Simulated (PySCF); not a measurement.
# CFCl3: NMR shifts at several levels of theory, part 2 of 2

PySCF 2.14.0. Atoms count from 0.

## Step 8: NMR shieldings: BP86/pcSseg-2

The job: settings as JSON, then the geometry in Å.

```
{"job": {"kind": "nmr", "xc": "BP86", "basis": "pcSseg-2", "pop": false}, "charge": 0, "multiplicity": 1}
F     -0.996093     0.975129    -0.124366
C     -0.052047     0.051004    -0.006528
Cl     0.609105     0.126908     1.629643
Cl    -0.773841    -1.534103    -0.303362
Cl     1.212866     0.381071    -1.195388
```

Level: GIAO BP86/pcSseg-2 NMR shielding, non-relativistic, gas phase.

Log:

```text
coarse grid: 7048 points
cycle   1  E = -1518.6950425434  dE =  6.758e-01  |g| = 7.023e-01  |ddm| = 1.755e+00
cycle   2  E = -1518.2546694877  dE =  4.404e-01  |g| = 1.716e+00  |ddm| = 1.094e+00
cycle   3  E = -1518.7872903990  dE = -5.326e-01  |g| = 1.106e-01  |ddm| = 8.169e-01
cycle   4  E = -1518.7884082698  dE = -1.118e-03  |g| = 8.034e-02  |ddm| = 1.364e-01
cycle   5  E = -1518.7896332045  dE = -1.225e-03  |g| = 2.906e-02  |ddm| = 5.949e-02
cycle   6  E = -1518.7897788538  dE = -1.456e-04  |g| = 2.460e-03  |ddm| = 1.673e-02
cycle   7  E = -1518.7897797287  dE = -8.749e-07  |g| = 8.269e-04  |ddm| = 1.602e-03
final grid: 58056 points
cycle   8  E = -1518.7955042608  dE = -5.345e-05  |g| = 8.748e-03  |ddm| = 1.884e-02
cycle   9  E = -1518.7955034165  dE =  8.443e-07  |g| = 6.091e-03  |ddm| = 7.453e-03
cycle  10  E = -1518.7955063999  dE = -2.983e-06  |g| = 2.897e-03  |ddm| = 5.312e-03
cycle  11  E = -1518.7955082380  dE = -1.838e-06  |g| = 6.071e-04  |ddm| = 1.944e-03
cycle  12  E = -1518.7955082629  dE = -2.486e-08  |g| = 1.137e-04  |ddm| = 5.164e-04
cycle  13  E = -1518.7955082647  dE = -1.873e-09  |g| = 4.658e-05  |ddm| = 7.325e-05
cycle  14  E = -1518.7955082651  dE = -3.258e-10  |g| = 9.479e-06  |ddm| = 2.142e-05
converged SCF energy = -1518.7955082651

GIAO shielding tensors (ppm)
atom      isotropic    diamagn.    paramagn.     s11        s22        s33       span
  0 F      143.945     468.031    -324.085    126.670    126.786    178.380     51.710
  1 C       24.014     236.330    -212.316     22.042     22.106     27.893      5.852
  2 Cl     346.341    1145.366    -799.025     31.852     80.333    926.839    894.987
  3 Cl     345.871    1145.363    -799.492     30.841     79.667    927.104    896.263
  4 Cl     345.757    1145.361    -799.605     30.650     79.403    927.217    896.567
```

Wall time 20 s (1 thread, shared host).

Key values: δ C1 155.2, F0 0.0, Cl2 584 ppm (means over like atoms).

## Step 9: Nuclear shieldings: OPBE/pcSseg-2

The job: settings as JSON, then the geometry in Å.

```
{"job": {"kind": "nmr", "xc": "OPBE", "basis": "pcSseg-2", "pop": false}, "charge": 0, "multiplicity": 1}
F     -0.996093     0.975129    -0.124366
C     -0.052047     0.051004    -0.006528
Cl     0.609105     0.126908     1.629643
Cl    -0.773841    -1.534103    -0.303362
Cl     1.212866     0.381071    -1.195388
```

With the program's defaults for keys left out, this is: GIAO OPBE/pcSseg-2 NMR shielding, non-relativistic, gas phase.

Log:

```text
coarse grid: 7048 points
cycle   1  E = -1518.4286035480  dE =  6.808e-01  |g| = 7.054e-01  |ddm| = 1.822e+00
cycle   2  E = -1518.0318627500  dE =  3.967e-01  |g| = 1.639e+00  |ddm| = 1.058e+00
cycle   3  E = -1518.5229140937  dE = -4.911e-01  |g| = 1.247e-01  |ddm| = 7.891e-01
cycle   4  E = -1518.5253494004  dE = -2.435e-03  |g| = 6.469e-02  |ddm| = 1.433e-01
cycle   5  E = -1518.5260881293  dE = -7.387e-04  |g| = 3.178e-02  |ddm| = 5.324e-02
cycle   6  E = -1518.5262672925  dE = -1.792e-04  |g| = 2.177e-03  |ddm| = 1.762e-02
cycle   7  E = -1518.5262679585  dE = -6.660e-07  |g| = 1.156e-03  |ddm| = 2.194e-03
final grid: 58056 points
cycle   8  E = -1518.5245916708  dE = -3.555e-04  |g| = 3.195e-02  |ddm| = 7.474e-02
cycle   9  E = -1518.5246115847  dE = -1.991e-05  |g| = 2.371e-02  |ddm| = 3.550e-02
cycle  10  E = -1518.5246741000  dE = -6.252e-05  |g| = 6.549e-03  |ddm| = 1.762e-02
cycle  11  E = -1518.5246810180  dE = -6.918e-06  |g| = 1.585e-03  |ddm| = 3.136e-03
cycle  12  E = -1518.5246815508  dE = -5.328e-07  |g| = 3.078e-04  |ddm| = 1.278e-03
cycle  13  E = -1518.5246815655  dE = -1.466e-08  |g| = 1.729e-04  |ddm| = 3.073e-04
cycle  14  E = -1518.5246815715  dE = -6.042e-09  |g| = 2.778e-05  |ddm| = 1.043e-04
cycle  15  E = -1518.5246815717  dE = -1.482e-10  |g| = 8.603e-06  |ddm| = 2.150e-05
converged SCF energy = -1518.5246815717

GIAO shielding tensors (ppm)
atom      isotropic    diamagn.    paramagn.     s11        s22        s33       span
  0 F      155.148     468.938    -313.789    138.157    138.305    188.983     50.825
  1 C       36.936     237.352    -200.416     34.699     34.755     41.353      6.654
  2 Cl     409.959    1145.628    -735.669    126.051    165.714    938.112    812.061
  3 Cl     409.549    1145.625    -736.076    125.163    165.114    938.371    813.209
  4 Cl     409.423    1145.623    -736.200    124.938    164.857    938.476    813.538
```

Run time: 21 s. Hardware: 1 thread, shared host.

In short: δ C1 147.5, F0 0.0, Cl2 535 ppm (means over like atoms).

## Step 10: Shielding tensors: B97-D/pcSseg-2

The job: settings as JSON, then the geometry in Å.

```
{"job": {"kind": "nmr", "xc": "B97-D", "basis": "pcSseg-2", "pop": false}, "charge": 0, "multiplicity": 1}
F     -0.996093     0.975129    -0.124366
C     -0.052047     0.051004    -0.006528
Cl     0.609105     0.126908     1.629643
Cl    -0.773841    -1.534103    -0.303362
Cl     1.212866     0.381071    -1.195388
```

With the program's defaults for keys left out, this is: GIAO B97-D/pcSseg-2 NMR shielding, non-relativistic, gas phase.

Log:

```text
coarse grid: 7048 points
cycle   1  E = -1518.5683008627  dE =  6.956e-01  |g| = 7.835e-01  |ddm| = 1.746e+00
cycle   2  E = -1518.0683808782  dE =  4.999e-01  |g| = 1.848e+00  |ddm| = 1.199e+00
cycle   3  E = -1518.6812596130  dE = -6.129e-01  |g| = 1.418e-01  |ddm| = 8.842e-01
cycle   4  E = -1518.6841440802  dE = -2.884e-03  |g| = 7.437e-02  |ddm| = 1.605e-01
cycle   5  E = -1518.6851604194  dE = -1.016e-03  |g| = 3.636e-02  |ddm| = 6.111e-02
cycle   6  E = -1518.6853863202  dE = -2.259e-04  |g| = 2.596e-03  |ddm| = 1.971e-02
cycle   7  E = -1518.6853874138  dE = -1.094e-06  |g| = 1.084e-03  |ddm| = 2.227e-03
final grid: 58056 points
cycle   8  E = -1518.6532363515  dE = -4.848e-05  |g| = 2.457e-02  |ddm| = 3.682e-02
cycle   9  E = -1518.6530519322  dE =  1.844e-04  |g| = 3.846e-02  |ddm| = 2.967e-02
cycle  10  E = -1518.6532915880  dE = -2.397e-04  |g| = 9.631e-03  |ddm| = 2.202e-02
cycle  11  E = -1518.6533108522  dE = -1.926e-05  |g| = 1.586e-03  |ddm| = 6.790e-03
cycle  12  E = -1518.6533112820  dE = -4.298e-07  |g| = 5.161e-04  |ddm| = 1.120e-03
cycle  13  E = -1518.6533113340  dE = -5.202e-08  |g| = 5.147e-05  |ddm| = 3.441e-04
cycle  14  E = -1518.6533113345  dE = -5.211e-10  |g| = 9.870e-06  |ddm| = 4.137e-05
converged SCF energy = -1518.6533113345

GIAO shielding tensors (ppm)
atom      isotropic    diamagn.    paramagn.     s11        s22        s33       span
  0 F      154.177     469.304    -315.127    135.118    135.237    192.175     57.058
  1 C       26.325     235.846    -209.521     24.880     24.942     29.152      4.271
  2 Cl     361.754    1146.344    -784.589     49.826     97.424    938.012    888.186
  3 Cl     361.267    1146.341    -785.074     48.793     96.736    938.272    889.479
  4 Cl     361.160    1146.339    -785.179     48.632     96.466    938.382    889.750
```

Wall time 20 s (1 thread, shared host).

Key values: δ C1 152.7, F0 0.0, Cl2 565 ppm (means over like atoms).

## Step 11: NMR shieldings: BHandHLYP/pcSseg-2

The job: settings as JSON, then the geometry in Å.

```
{"job": {"kind": "nmr", "xc": "BHandHLYP", "basis": "pcSseg-2", "pop": false}, "charge": 0, "multiplicity": 1}
F     -0.996093     0.975129    -0.124366
C     -0.052047     0.051004    -0.006528
Cl     0.609105     0.126908     1.629643
Cl    -0.773841    -1.534103    -0.303362
Cl     1.212866     0.381071    -1.195388
```

Method: GIAO BHandHLYP/pcSseg-2 NMR shielding, non-relativistic, gas phase.

Log:

```text
coarse grid: 7048 points
cycle   1  E = -1518.4110303513  dE =  8.638e-01  |g| = 8.706e-01  |ddm| = 1.674e+00
cycle   2  E = -1518.2392398214  dE =  1.718e-01  |g| = 1.351e+00  |ddm| = 1.047e+00
cycle   3  E = -1518.5814799403  dE = -3.422e-01  |g| = 5.367e-02  |ddm| = 6.400e-01
cycle   4  E = -1518.5819271738  dE = -4.472e-04  |g| = 2.971e-02  |ddm| = 4.075e-02
cycle   5  E = -1518.5820830210  dE = -1.558e-04  |g| = 9.185e-03  |ddm| = 2.170e-02
cycle   6  E = -1518.5820994241  dE = -1.640e-05  |g| = 2.011e-03  |ddm| = 5.840e-03
cycle   7  E = -1518.5821003602  dE = -9.362e-07  |g| = 3.375e-04  |ddm| = 1.743e-03
final grid: 58056 points
cycle   8  E = -1518.5836704059  dE = -1.078e-05  |g| = 1.661e-03  |ddm| = 7.404e-03
cycle   9  E = -1518.5836703467  dE =  5.924e-08  |g| = 1.754e-03  |ddm| = 1.675e-03
cycle  10  E = -1518.5836708616  dE = -5.149e-07  |g| = 2.456e-04  |ddm| = 8.774e-04
cycle  11  E = -1518.5836708729  dE = -1.125e-08  |g| = 9.247e-05  |ddm| = 2.330e-04
cycle  12  E = -1518.5836708745  dE = -1.580e-09  |g| = 1.958e-05  |ddm| = 6.445e-05
cycle  13  E = -1518.5836708745  dE = -6.548e-11  |g| = 7.745e-06  |ddm| = 1.456e-05
converged SCF energy = -1518.5836708745

GIAO shielding tensors (ppm)
atom      isotropic    diamagn.    paramagn.     s11        s22        s33       span
  0 F      202.016     468.254    -266.237    177.226    177.298    251.526     74.300
  1 C       41.314     233.729    -192.415     39.567     39.630     44.746      5.178
  2 Cl     418.205    1145.328    -727.124    125.641    148.168    980.804    855.162
  3 Cl     417.745    1145.326    -727.580    124.679    147.542    981.015    856.336
  4 Cl     417.635    1145.324    -727.689    124.493    147.300    981.112    856.619
```

It took 16 s on 1 thread, shared host.

This run: δ C1 143.0, F0 0.0, Cl2 518 ppm (means over like atoms).

## Step 12: NMR shieldings: LC-wPBE/pcSseg-2

The job: settings as JSON, then the geometry in Å.

```
{"job": {"kind": "nmr", "xc": "LC-wPBE", "basis": "pcSseg-2", "pop": false}, "charge": 0, "multiplicity": 1}
F     -0.996093     0.975129    -0.124366
C     -0.052047     0.051004    -0.006528
Cl     0.609105     0.126908     1.629643
Cl    -0.773841    -1.534103    -0.303362
Cl     1.212866     0.381071    -1.195388
```

Method: GIAO LC-wPBE/pcSseg-2 NMR shielding, non-relativistic, gas phase.

Log:

```text
coarse grid: 7048 points
cycle   1  E = -1517.9290715358  dE =  9.077e-01  |g| = 1.009e+00  |ddm| = 1.679e+00
cycle   2  E = -1517.8155630157  dE =  1.135e-01  |g| = 1.405e+00  |ddm| = 1.115e+00
cycle   3  E = -1518.1660955327  dE = -3.505e-01  |g| = 6.301e-02  |ddm| = 5.956e-01
cycle   4  E = -1518.1671496153  dE = -1.054e-03  |g| = 2.379e-02  |ddm| = 6.474e-02
cycle   5  E = -1518.1672657988  dE = -1.162e-04  |g| = 1.239e-02  |ddm| = 2.008e-02
cycle   6  E = -1518.1673001941  dE = -3.440e-05  |g| = 1.981e-03  |ddm| = 1.090e-02
cycle   7  E = -1518.1673030143  dE = -2.820e-06  |g| = 4.872e-04  |ddm| = 4.342e-03
final grid: 58056 points
cycle   8  E = -1518.2025271687  dE = -1.240e-04  |g| = 9.440e-03  |ddm| = 2.041e-02
cycle   9  E = -1518.2025264366  dE =  7.322e-07  |g| = 8.261e-03  |ddm| = 5.239e-03
cycle  10  E = -1518.2025348321  dE = -8.396e-06  |g| = 1.486e-03  |ddm| = 3.024e-03
cycle  11  E = -1518.2025351920  dE = -3.599e-07  |g| = 1.222e-04  |ddm| = 5.126e-04
cycle  12  E = -1518.2025351948  dE = -2.769e-09  |g| = 5.827e-05  |ddm| = 1.196e-04
cycle  13  E = -1518.2025351955  dE = -7.078e-10  |g| = 1.390e-05  |ddm| = 3.843e-05
converged SCF energy = -1518.2025351955

GIAO shielding tensors (ppm)
atom      isotropic    diamagn.    paramagn.     s11        s22        s33       span
  0 F      203.631     467.295    -263.664    188.228    188.321    234.344     46.117
  1 C       44.292     236.138    -191.846     38.546     38.608     55.722     17.176
  2 Cl     428.980    1145.301    -716.322    150.584    156.696    979.659    829.075
  3 Cl     428.548    1145.298    -716.750    149.667    156.103    979.875    830.209
  4 Cl     428.436    1145.296    -716.861    149.433    155.904    979.970    830.537
```

Run time: 18 s. Hardware: 1 thread, shared host.

In short: δ C1 144.0, F0 0.0, Cl2 516 ppm (means over like atoms).

## Step 13: Run by run: NMR shifts

Isotropic shieldings (ppm), means over like atoms, with basis size and wall time:

```tsv
run	C1	F0	Cl2	functions	time
OPBE/pcSseg-1	44.5	156.0	393	106	7.1 s
B97-D/pcSseg-1	32.2	154.8	353	106	6.4 s
BHandHLYP/pcSseg-1	45.4	204.3	417	106	4.7 s
LC-wPBE/pcSseg-1	51.0	205.9	423	106	10 s
LDA/pcSseg-2	21.2	138.2	319	201	14 s
BLYP/pcSseg-2	16.7	143.1	327	201	20 s
BP86/pcSseg-2	24.0	143.9	346	201	20 s
OPBE/pcSseg-2	36.9	155.1	410	201	21 s
B97-D/pcSseg-2	26.3	154.2	361	201	20 s
BHandHLYP/pcSseg-2	41.3	202.0	418	201	16 s
LC-wPBE/pcSseg-2	44.3	203.6	429	201	18 s
```

## Step 14: Results

The summary covers parts 1 to 2.

| quantity | value |
| --- | --- |
| 13C shifts against TMS (OPBE/pcSseg-1) | 140.6 ppm |
| 35Cl shifts against HCl (OPBE/pcSseg-1, means over atoms taken as alike) | 546 ppm |
| shieldings of F (OPBE/pcSseg-1) | F0 156.0 ppm |
| range of the shielding of Cl2 | 319 to 429 ppm |

**Reading.** Single values in the summary come from the first run of each kind that ended normally (OPBE/pcSseg-1), which need not be the best level. C1 stands next to heavy halogen, whose spin-orbit shielding this run leaves out, so the computed shift lies too far downfield, most of all for carbon beside Br or I. At OPBE/pcSseg-1: The largest span, 838 ppm, is at Cl2, Cl3, Cl4, where the paramagnetic term is -751 ppm. Across the 11 runs the shielding of Cl2 (with its like atoms) moves most, between 319 (LDA/pcSseg-2) and 429 ppm (LC-wPBE/pcSseg-2).
